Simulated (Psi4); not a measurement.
# C2F2 (SMILES FC#CF) at wB97X/cc-pVTZ, part 2 of 2

Psi4 1.11. The steps go on from the part before.

### Step 3. The doublet cation, same level

run.py reads:

```python
import numpy as np
from ase.calculators.psi4 import Psi4
from ase import Atoms

a = Atoms(['F', 'C', 'C', 'F'], positions=[
    [-0.136400, 0.128000, 1.852800],
    [-0.033700, 0.030200, 0.583200],
    [0.061400, -0.060400, -0.593400],
    [0.164100, -0.158200, -1.863000],
])
calc = Psi4(atoms=a, method='wb97x', basis='cc-pVTZ', memory='1600MB', num_threads=1, charge=1, multiplicity=2, label='psi4-calc', reference='uks')
calc.psi4.set_options({'puream': True, 'e_convergence': 1e-09, 'd_convergence': 1e-08, 'scf_type': 'pk', 'dft_radial_points': 99, 'dft_spherical_points': 590, 'maxiter': 100})
a.calc = calc

forces = a.get_forces()
print(f'energy: {a.get_potential_energy():.6f} eV')
print('forces / eV A^-1')
print(np.round(forces, 5))
```

The run is started by

```
$ python run.py
```

psi4-calc.dat:

```text
gradient() will perform analytic gradient computation.

   => Loading Basis Set <=

    Name: CC-PVTZ
    Role: ORBITAL
    Keyword: BASIS

         ---------------------------------------------------------
                                   SCF
                              UKS Reference
                        1 Threads,   1525 MiB Core
         ---------------------------------------------------------

  ==> Geometry <==

    Molecular point group: c1
    Full point group: S2

    Geometry (in Angstrom), charge = 1, multiplicity = 2:

       Center              X                  Y                   Z               Mass
    ------------   -----------------  -----------------  -----------------  -----------------
         F           -0.150250000000     0.143100000000     1.857900000000    18.998403162730
         C           -0.047550000000     0.045300000000     0.588300000000    12.000000000000
         C            0.047550000000    -0.045300000000    -0.588300000000    12.000000000000
         F            0.150250000000    -0.143100000000    -1.857900000000    18.998403162730

  Running in c1 symmetry.

  Rotational constants: A = 893794123.37895  B =      0.11939  C =      0.11939 [cm^-1]
  Rotational constants: A = 26795273719372.95312  B =   3579.10070  C =   3579.10070 [MHz]
  Nuclear repulsion =   95.510996951943412

  Charge       = 1
  Multiplicity = 2
  Electrons    = 29
  Nalpha       = 15
  Nbeta        = 14

  ==> Algorithm <==

  SCF Algorithm Type is PK.
  DIIS enabled.
  MOM disabled.
  Fractional occupation disabled.
  Guess Type is SAD.
  Energy threshold   = 1.00e-09
  Density threshold  = 1.00e-08
  Integral threshold = 1.00e-12

  ==> Primary Basis <==

  Basis Set: CC-PVTZ
    Blend: CC-PVTZ
    Number of shells: 40
    Number of basis functions: 120
    Number of Cartesian functions: 140
    Spherical Harmonics?: true
    Max angular momentum: 3

  ==> DFT Potential <==

   => LibXC <=

    Version 7.1.2

   => Composite Functional: WB97X <=

    wB97X Hyb-GGA Exchange-Correlation Functional

    Deriv               =              1
    GGA                 =           TRUE
    Meta                =          FALSE

    Exchange Hybrid     =           TRUE
    MP2 Hybrid          =          FALSE

   => Exchange-Correlation Functionals <=

    1.0000   wB97X range-separated functional

   => Exact (HF) Exchange <=

    0.8423            HF,LR [omega = 0.3000]
    0.1577               HF

   => LibXC Density Thresholds  <==

    XC_HYB_GGA_XC_WB97X:  1.00E-14

   => Molecular Quadrature <=

    Radial Scheme          =       TREUTLER
    Pruning Scheme         =           NONE
    Nuclear Scheme         =       TREUTLER

    Blocking Scheme        =         OCTREE
    BS radius alpha        =              1
    Pruning alpha          =              1
    Radial Points          =             99
    Spherical Points       =            590
    Total Points           =         223764
    Total Blocks           =           1712
    Max Points             =            256
    Max Functions          =            120
    Weights Tolerance      =       1.00E-15

  ==> Integral Setup <==

  Using in-core PK algorithm.
   Calculation information:
      Number of atoms:                   4
      Number of AO shells:              40
      Number of primitives:            104
      Number of atomic orbitals:       140
      Number of basis functions:       120

      Integral cutoff                 1.00e-12
      Number of threads:                 1

  Performing in-core PK
  Using 79072290 doubles for integral storage.
  We computed 295503 shell quartets total.
  Whereas there are 336610 unique shell quartets.

  Computing range-separated integrals for PK
  We computed 295503 wK shell quartets total.
  Whereas there are 336610 wK unique shell quartets.

  ==> DiskJK: Disk-Based J/K Matrices <==

    J tasked:                  Yes
    K tasked:                  Yes
    wK tasked:                 Yes
    Omega:               3.000E-01
    Memory [MiB]:             1029
    Schwarz Cutoff:          1E-12

  Cached 16.7% of DFT collocation blocks in 0.102 [GiB].

  Minimum eigenvalue in the overlap matrix is 3.3425847995E-04.
  Reciprocal condition number of the overlap matrix is 7.1336972498E-05.
    Using symmetric orthogonalization.

  ==> Pre-Iterations <==

  SCF Guess: Superposition of Atomic Densities via on-the-fly atomic UHF (no occupation information).

   -------------------------
    Irrep   Nso     Nmo
   -------------------------
     A        120     120
   -------------------------
    Total     120     120
   -------------------------

  ==> Iterations <==

                        Total Energy        Delta E     RMS |[F,P]|

   @UKS iter SAD:  -275.30037440793467   -2.75300e+02   0.00000e+00
   @UKS iter   1:  -275.34070017164612   -4.03258e-02   2.43596e-03 ADIIS/DIIS
   @UKS iter   2:  -275.37333192129881   -3.26317e-02   1.07652e-03 ADIIS/DIIS
   @UKS iter   3:  -275.37680272252186   -3.47080e-03   6.05962e-04 ADIIS/DIIS
   @UKS iter   4:  -275.37857459839682   -1.77188e-03   2.01635e-04 ADIIS/DIIS
   @UKS iter   5:  -275.37896751145911   -3.92913e-04   4.77902e-05 DIIS
   @UKS iter   6:  -275.37905369759193   -8.61861e-05   1.78775e-05 DIIS
   @UKS iter   7:  -275.37906317083429   -9.47324e-06   3.68018e-06 DIIS
   @UKS iter   8:  -275.37906339228482   -2.21451e-07   1.01558e-06 DIIS
   @UKS iter   9:  -275.37906340821581   -1.59310e-08   2.73241e-07 DIIS
   @UKS iter  10:  -275.37906340957846   -1.36265e-09   5.54854e-08 DIIS
   @UKS iter  11:  -275.37906340964082   -6.23572e-11   6.72164e-09 DIIS
  Energy and wave function converged.

  ==> Post-Iterations <==

   Electrons on quadrature grid:
      Nalpha   =   14.9999999610 ; deviation = -3.901e-08
      Nbeta    =   13.9999999655 ; deviation = -3.453e-08
      Ntotal   =   28.9999999265 ; deviation = -7.355e-08

   @Spin Contamination Metric:   2.362928597E-03
   @S^2 Expected:                7.500000000E-01
   @S^2 Observed:                7.523629286E-01
   @S   Expected:                5.000000000E-01
   @S   Observed:                5.000000000E-01

    Orbital Energies [Eh]
    ---------------------

    Alpha Occupied:

       1A    -25.143139     2A    -25.143137     3A    -10.739955
       4A    -10.737084     5A     -1.734955     6A     -1.732934
       7A     -1.297927     8A     -1.065707     9A     -1.039242
      10A     -0.972502    11A     -0.954911    12A     -0.933310
      13A     -0.920322    14A     -0.752530    15A     -0.725705

    Alpha Virtual:

      16A     -0.175692    17A     -0.164316    18A     -0.141268
      19A     -0.104081    20A      0.110347    21A      0.116850
      22A      0.116980    23A      0.176375    24A      0.223107
      25A      0.230279    26A      0.285678    27A      0.336845
      28A      0.337682    29A      0.362060    30A      0.566869
      31A      0.620246    32A      0.630405    33A      0.641715
      34A      0.641989    35A      0.717129    36A      0.732439
      37A      0.735691    38A      0.744085    39A      0.749214
      40A      0.808813    41A      1.073112    42A      1.086670
      43A      1.120582    44A      1.344535    45A      1.605412
      46A      1.651515    47A      1.656214    48A      1.656984
      49A      1.673053    50A      1.753561    51A      1.815882
      52A      1.816043    53A      1.978218    54A      1.995590
      55A      2.090423    56A      2.225817    57A      2.225906
      58A      2.240433    59A      2.255910    60A      2.339474
      61A      2.340352    62A      2.378832    63A      2.393405
      64A      2.441813    65A      2.461442    66A      2.515190
      67A      2.527762    68A      2.566607    69A      2.655457
      70A      2.655478    71A      2.698389    72A      2.699271
      73A      2.741502    74A      2.742040    75A      2.941971
      76A      2.958354    77A      3.075493    78A      3.442749
      79A      3.442834    80A      3.607772    81A      3.625443
      82A      3.706004    83A      4.150186    84A      4.352902
      85A      4.369059    86A      4.624460    87A      4.653781
      88A      4.667781    89A      5.170500    90A      5.189730
      91A      5.235652    92A      6.104245    93A      6.441122
      94A      6.613649    95A      6.613650    96A      6.616456
      97A      6.616456    98A      6.702555    99A      6.702655
     100A      6.841162   101A      6.841164   102A      7.242262
     103A      7.253077   104A      7.300705   105A      7.782057
     106A      7.790834   107A      7.801971   108A      8.027835
     109A      8.027855   110A      8.070030   111A      8.070036
     112A      8.617772   113A      8.628578   114A      8.672503
     115A      8.683050   116A      8.818933   117A      9.083302
     118A     11.692066   119A     12.123933   120A     16.095027

    Beta Occupied:

       1A    -25.139843     2A    -25.139842     3A    -10.736376
       4A    -10.733691     5A     -1.725997     6A     -1.724268
       7A     -1.256455     8A     -1.057726     9A     -1.033834
      10A     -0.948843    11A     -0.929096    12A     -0.916172
      13A     -0.899328    14A     -0.714233

    Beta Virtual:

      15A     -0.423472    16A     -0.155697    17A     -0.131484
      18A     -0.100298    19A     -0.094889    20A      0.117037
      21A      0.117219    22A      0.121980    23A      0.183382
      24A      0.232201    25A      0.233251    26A      0.286150
      27A      0.349313    28A      0.351933    29A      0.361219
      30A      0.566708    31A      0.630607    32A      0.632275
      33A      0.644552    34A      0.645960    35A      0.735101
      36A      0.736281    37A      0.743158    38A      0.750249
      39A      0.750831    40A      0.818890    41A      1.089405
      42A      1.089882    43A      1.124856    44A      1.349550
      45A      1.614071    46A      1.667424    47A      1.667737
      48A      1.679268    49A      1.685640    50A      1.762535
      51A      1.823103    52A      1.823203    53A      1.998320
      54A      1.999679    55A      2.102164    56A      2.255130
      57A      2.256357    58A      2.257437    59A      2.259051
      60A      2.369201    61A      2.373602    62A      2.381404
      63A      2.413966    64A      2.461799    65A      2.465930
      66A      2.527394    67A      2.529660    68A      2.571280
      69A      2.681084    70A      2.681697    71A      2.727842
      72A      2.730876    73A      2.771688    74A      2.776590
      75A      2.963643    76A      2.965708    77A      3.084666
      78A      3.468856    79A      3.471818    80A      3.631135
      81A      3.633184    82A      3.720886    83A      4.157240
      84A      4.374004    85A      4.376559    86A      4.644087
      87A      4.672275    88A      4.673874    89A      5.195162
      90A      5.195985    91A      5.250390    92A      6.111387
      93A      6.447663    94A      6.623118    95A      6.623120
      96A      6.625934    97A      6.625936    98A      6.708695
      99A      6.708778   100A      6.847916   101A      6.848027
     102A      7.254026   103A      7.255284   104A      7.305846
     105A      7.786290   106A      7.802422   107A      7.804204
     108A      8.041871   109A      8.042048   110A      8.084012
     111A      8.084207   112A      8.631221   113A      8.631449
     114A      8.685099   115A      8.685696   116A      8.824294
     117A      9.088487   118A     11.701596   119A     12.131382
     120A     16.106704

    Final Occupation by Irrep:
              A
    DOCC [    14 ]
    SOCC [     1 ]
    NA   [    15 ]
    NB   [    14 ]

  @UKS Final Energy:  -275.37906340964082

   => Energetics <=

    Nuclear Repulsion Energy =             95.5109969519434117
    One-Electron Energy =                -559.7161220139084890
    Two-Electron Energy =                 211.4291551680705652
    DFT Exchange-Correlation Energy =     -22.6030935157463126
    Empirical Dispersion Energy =           0.0000000000000000
    VV10 Nonlocal Energy =                  0.0000000000000000
    Total Energy =                       -275.3790634096408212

  UHF NO Occupations:
  HONO-2 :   13  A 1.9996890
  HONO-1 :   14  A 1.9996551
  HONO-0 :   15  A 1.0000000
  LUNO+0 :   16  A 0.0003449
  LUNO+1 :   17  A 0.0003110
  LUNO+2 :   18  A 0.0002967
  LUNO+3 :   19  A 0.0001269

Computation Completed

Properties will be evaluated at   0.000000,   0.000000,   0.000000 [a0]

Properties computed using the SCF density matrix

 Multipole Moments:

 ------------------------------------------------------------------------------------
     Multipole            Electronic (a.u.)      Nuclear  (a.u.)        Total (a.u.)
 ------------------------------------------------------------------------------------

 L = 1.  Multiply by 2.5417464519 to convert [e a0] to [Debye]
 Dipole X            :         -0.0000000           -0.0000000           -0.0000000
 Dipole Y            :          0.0000000            0.0000000            0.0000000
 Dipole Z            :          0.0000000            0.0000000            0.0000000
 Magnitude           :                                                    0.0000000

 ------------------------------------------------------------------------------------

	total time  =         20 seconds =       0.33 minutes

         ------------------------------------------------------------
                                   SCF GRAD
         ------------------------------------------------------------

  ==> Geometry <==

    Molecular point group: c1
    Full point group: S2

    Geometry (in Angstrom), charge = 1, multiplicity = 2:

       Center              X                  Y                   Z               Mass
    ------------   -----------------  -----------------  -----------------  -----------------
         F           -0.150250000000     0.143100000000     1.857900000000    18.998403162730
         C           -0.047550000000     0.045300000000     0.588300000000    12.000000000000
         C            0.047550000000    -0.045300000000    -0.588300000000    12.000000000000
         F            0.150250000000    -0.143100000000    -1.857900000000    18.998403162730

  Nuclear repulsion =   95.510996951943412

  ==> Basis Set <==

  Basis Set: CC-PVTZ
    Blend: CC-PVTZ
    Number of shells: 40
    Number of basis functions: 120
    Number of Cartesian functions: 140
    Spherical Harmonics?: true
    Max angular momentum: 3

  ==> DirectJKGrad: Integral-Direct SCF Gradients <==

    Gradient:                    1
    J tasked:                  Yes
    K tasked:                  Yes
    wK tasked:                 Yes
    Omega:               3.000E-01
    Integrals threads:           1
    Schwarz Cutoff:          1E-12

  ==> DFT Potential <==

   => LibXC <=

    Version 7.1.2

   => Composite Functional: WB97X <=

    wB97X Hyb-GGA Exchange-Correlation Functional

    Deriv               =              1
    GGA                 =           TRUE
    Meta                =          FALSE

    Exchange Hybrid     =           TRUE
    MP2 Hybrid          =          FALSE

   => Exchange-Correlation Functionals <=

    1.0000   wB97X range-separated functional

   => Exact (HF) Exchange <=

    0.8423            HF,LR [omega = 0.3000]
    0.1577               HF

   => LibXC Density Thresholds  <==

    XC_HYB_GGA_XC_WB97X:  1.00E-14

   => Molecular Quadrature <=

    Radial Scheme          =       TREUTLER
    Pruning Scheme         =           NONE
    Nuclear Scheme         =       TREUTLER

    Blocking Scheme        =         OCTREE
    BS radius alpha        =              1
    Pruning alpha          =              1
    Radial Points          =             99
    Spherical Points       =            590
    Total Points           =         223764
    Total Blocks           =           1712
    Max Points             =            256
    Max Functions          =            120
    Weights Tolerance      =       1.00E-15

  -Total Gradient:
     Atom            X                  Y                   Z
    ------   -----------------  -----------------  -----------------
       1       -0.005090436731     0.004847056486     0.062916217541
       2        0.012248551099    -0.011665366243    -0.151450334472
       3       -0.012248551098     0.011665366243     0.151450334471
       4        0.005090436731    -0.004847056486    -0.062916217539

	total time  =         16 seconds =       0.27 minutes
```

Standard output:

```text
energy: -7493.445997 eV
forces / eV A^-1
[[ 0.26176 -0.24925 -3.23528]
 [-0.62985  0.59986  7.78789]
 [ 0.62985 -0.59986 -7.78789]
 [-0.26176  0.24925  3.23528]]
```

It took 38 s on 1 thread of Intel Xeon 6975P-C (Granite Rapids), shared host; peak memory 0.96 GiB.

### Step 4. Outcome

This closing draws on all 2 parts.

At wB97X/cc-pVTZ:

```
                                          quantity          value
                        singlet C2F2: total energy  -275.78581 Eh
                       singlet C2F2: dipole moment         0.00 D
                         singlet C2F2: HOMO energy      -10.60 eV
                         singlet C2F2: LUMO energy        3.65 eV
                       singlet C2F2: HOMO–LUMO gap       14.25 eV
            singlet C2F2: largest force on an atom     0.684 eV/Å
                      doublet cation: total energy  -275.37906 Eh
doublet cation: HOMO energy (highest over α and β)      -19.44 eV
 doublet cation: LUMO energy (lowest over α and β)      -11.52 eV
                              doublet cation: ⟨S²⟩          0.752
          doublet cation: largest force on an atom     7.836 eV/Å
vertical ionisation energy (to the doublet cation)      11.068 eV
```

**Reading.** Removing an electron at fixed nuclei costs 11.07 eV (1068 kJ/mol). The largest force (singlet C2F2) is 0.68 eV/Å: the shape isn't a stationary point for this species at this level. −ε(HOMO) before ionisation, 10.60 eV, is 0.46 eV below this ionisation energy.
